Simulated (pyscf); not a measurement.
Structures and frequencies: ωB97X-D3(BJ)/def2-SVP in PySCF.

Task: How much does it cost (ΔH, 298 K, ωB97M-D3(BJ)/def2-TZVP) to split HO–HfH(OH)–OH (SMILES [OH][HfH]([OH])[OH]) at its H–Hf bond into [HO–Hf(OH)–OH]• + H•?

Result: H–Hf to [HO–Hf(OH)–OH]• + H•: 79.0 kcal/mol. The 7 functionals that were run give +72.7 (M06-2X) to +81.3 kcal/mol (ωB97X-D3(BJ)). The radicals are drawn with the spin at the cut bond; how far it spreads was not checked. Other isomers of [HO–Hf(OH)–OH]• were not searched in full and may lie lower. Open-shell species with a d-block atom are single-reference here; other states, and whether the spin sits on metal or ligand, were not checked. Elements past Kr carry the def2 core potentials, without spin-orbit coupling.
